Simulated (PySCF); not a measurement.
# C5H12O (2-pentanol) at 6 levels

Aim: a comparison of 6 runs (BLYP/6-31G*, PBE/6-31G*, TPSS/6-31G*, r2SCAN/6-31G*, revPBE/6-31G*, CCSD(T)/6-31G*) of C5H12O (2-pentanol). Input form: a Python script.

The calculation is run with PySCF 2.14.0.

## (1) The structure to begin with

C5H12O has 18 atoms, charge 0, and is taken as a singlet. SMILES: `CCCC(C)O`. The C1–H7 distance was set to 1.413 Å, away from the relaxed value.

Bond lengths: C1–C2 1.524 Å, C2–C3 1.526 Å, C3–C4 1.534 Å, C4–C5 1.524 Å, C4–O6 1.416 Å, C1–H8 1.088 Å, C1–H9 1.088 Å, C2–H10 1.093 Å, C2–H11 1.091 Å, C3–H12 1.092 Å, C3–H13 1.095 Å, C4–H14 1.105 Å, C5–H15 1.086 Å, C5–H16 1.087 Å, C5–H17 1.085 Å, O6–H18 0.963 Å. Some angles: C1–C2–C3 111.4°, C2–C3–C4 113.6°, C3–C4–C5 112.6°, C3–C4–O6 110.8°, C5–C4–O6 106.6°, C1–C2–H10 109.5°, C1–C2–H11 109.1°, C3–C2–H10 109.2°, C3–C2–H11 109.8°, C2–C1–H8 110.7°. A long bond or contact: C1–H7 1.413 Å.

## (2) A single-point energy at BLYP/6-31G(d) (spherical functions) (run 1)

Input file calc.py:

```python
from pyscf import gto, dft

system = gto.Mole()
system.atom = '''
C     -1.498398     4.134265    -0.322297
C     -0.799464     1.496378     0.598983
C      1.166192     0.268604    -1.117040
C      2.079553    -2.316315    -0.172233
C      0.034151    -4.338114    -0.327267
O      4.133345    -3.194338    -1.646919
H     -3.310743     5.244765     1.295143
H      0.159308     5.349378    -0.368576
H     -2.287661     4.047395    -2.218202
H     -0.048033     1.615109     2.518850
H     -2.498554     0.330984     0.659435
H      0.395297     0.045087    -3.018633
H      2.803035     1.528541    -1.251985
H      2.694167    -2.124111     1.813472
H      0.839817    -6.152969     0.194166
H     -0.668959    -4.468883    -2.251934
H     -1.515897    -3.902853     0.943234
H      5.432248    -1.919151    -1.672997
'''
system.basis = '6-31g*'
system.verbose = 4
system.max_memory = 1860
system.unit = 'bohr'
system.build()

ks = dft.RKS(system)
ks.xc = 'blyp'
ks.conv_tol = 1e-10
ks.grids.level = 5
ks.kernel()
if not ks.converged:
    ks = ks.newton().run(ks.mo_coeff, ks.mo_occ)

energy = ks.e_tot
print('E = %.10f Eh' % energy)
```

Started as:

```
$ OMP_NUM_THREADS=1 python calc.py
```

Standard output:

```text
PySCF version 2.14.0

[... 90 lines left out ...]
converged SCF energy = -272.780299391552
E = -272.7802993916 Eh
```

Wall time 57 s (1 thread of Intel Xeon at 2.70GHz, shared host); peak memory 0.59 GiB.

## (3) The energy at PBE/6-31G(d) (spherical functions) (run 2)

Input file job.py:

```python
from pyscf import gto, dft

system = gto.M(
    atom='''
C     -1.498398     4.134265    -0.322297
C     -0.799464     1.496378     0.598983
C      1.166192     0.268604    -1.117040
C      2.079553    -2.316315    -0.172233
C      0.034151    -4.338114    -0.327267
O      4.133345    -3.194338    -1.646919
H     -3.310743     5.244765     1.295143
H      0.159308     5.349378    -0.368576
H     -2.287661     4.047395    -2.218202
H     -0.048033     1.615109     2.518850
H     -2.498554     0.330984     0.659435
H      0.395297     0.045087    -3.018633
H      2.803035     1.528541    -1.251985
H      2.694167    -2.124111     1.813472
H      0.839817    -6.152969     0.194166
H     -0.668959    -4.468883    -2.251934
H     -1.515897    -3.902853     0.943234
H      5.432248    -1.919151    -1.672997
''',
    spin=0,
    verbose=3,
    unit='bohr',
    max_memory=1860,
    basis='6-31g*',
)

mf = dft.RKS(system)
mf.xc = 'pbe'
mf.conv_tol = 1e-10
mf.grids.level = 5
mf.kernel()
if not mf.converged:
    mf = mf.newton().run(mf.mo_coeff, mf.mo_occ)

e_tot = mf.e_tot
print('E = %.10f Eh' % e_tot)
```

Started as:

```
$ OMP_NUM_THREADS=1 python job.py
```

Standard output:

```text
converged SCF energy = -272.564597224112
E = -272.5645972241 Eh
```

Wall time 66 s (1 thread of Intel Xeon at 2.70GHz, shared host); peak memory 0.59 GiB.

Runs 3 to 5 aren't shown in full; the table further down has their settings and results.

## (4) The energy at CCSD(T)/6-31G(d) (spherical functions) (run 6)

Input file input.py:

```python
from pyscf import gto, scf, cc

mol = gto.Mole()
mol.atom = '''
C   -0.792918   2.187759  -0.170552
C   -0.423058   0.791849   0.316968
C    0.617122   0.142139  -0.591112
C    1.100452  -1.225741  -0.091142
C    0.018072  -2.295631  -0.173182
O    2.187272  -1.690371  -0.871512
H   -1.751970   2.775410   0.685360
H    0.084302   2.830769  -0.195042
H   -1.210578   2.141789  -1.173822
H   -0.025418   0.854679   1.332918
H   -1.322178   0.175149   0.348958
H    0.209182   0.023859  -1.597392
H    1.483302   0.808869  -0.662522
H    1.425692  -1.124031   0.959648
H    0.444412  -3.256011   0.102748
H   -0.353998  -2.364831  -1.191672
H   -0.802178  -2.065301   0.499138
H    2.874622  -1.015571  -0.885312
'''
mol.basis = '6-31g*'
mol.verbose = 3
mol.max_memory = 1860
mol.build()

mf = scf.RHF(mol)
mf.conv_tol = 1e-10
mf.kernel()
if not mf.converged:
    mf = mf.newton().run(mf.mo_coeff, mf.mo_occ)

mycc = cc.CCSD(mf, frozen=6)
mycc.kernel()
e_t = mycc.ccsd_t()
etot = mycc.e_tot + e_t
print(f'total energy: {etot:.8f} hartree')
```

Started as:

```
$ OMP_NUM_THREADS=1 python input.py
```

Standard output:

```text
converged SCF energy = -271.13963206393
E(CCSD) = -272.0438937625978  E_corr = -0.9042616986680048
CCSD(T) correction = -0.0243818824687499
total energy: -272.06827565 hartree
```

It took 2.8 min on 1 thread of Intel Xeon at 2.70GHz, shared host; peak memory 1 GiB.

## (5) Overview of the runs

```tsv
run	level	integration grid	frozen core orbitals	energy (Eh)	dipole moment (D) of the reference	HOMO energy (eV)	LUMO energy (eV)	wall time
1	BLYP/6-31G* (spherical functions)	5	–	-272.780299	1.13	-5.44	0.91	57 s
2	PBE/6-31G* (spherical functions)	5	–	-272.564597	1.17	-5.57	0.85	66 s
3	TPSS/6-31G* (spherical functions)	5	–	-272.976487	1.16	-5.72	1.09	96 s
4	r2SCAN/6-31G* (spherical functions)	5	–	-272.761411	1.22	-6.01	1.12	1.7 min
5	revPBE/6-31G* (spherical functions)	5	–	-272.842312	1.14	-5.53	0.92	49 s
6	CCSD(T)/6-31G* (spherical functions)	–	6	-272.068276	1.40	-11.36	5.59	2.8 min
```

## (6) Results

```
                                          quantity          value
                               run 6: total energy  -272.06828 Eh
       run 6: dipole moment (Hartree–Fock density)         1.40 D
        run 6: HOMO energy (Hartree–Fock orbitals)      -11.36 eV
        run 6: LUMO energy (Hartree–Fock orbitals)        5.59 eV
      run 6: HOMO–LUMO gap (Hartree–Fock orbitals)       16.95 eV
run 6: correlation energy (6 core orbitals frozen)     -928.6 mEh
                             run 6: (T) correction     -24.38 mEh
                              run 6: T1 diagnostic          0.009
```

What this shows: Over runs 1, 2, 3, 4, 5 the dipole moment (its size) runs from 1.13 D (BLYP/6-31G*) to 1.22 D (r2SCAN/6-31G*). Over runs 1, 2, 3, 4, 5 the HOMO–LUMO gap runs from 6.36 eV (BLYP/6-31G*) to 7.14 eV (r2SCAN/6-31G*). Totals of different functionals can't be ranked against each other. All runs together took 9 min, the longest 2.8 min.
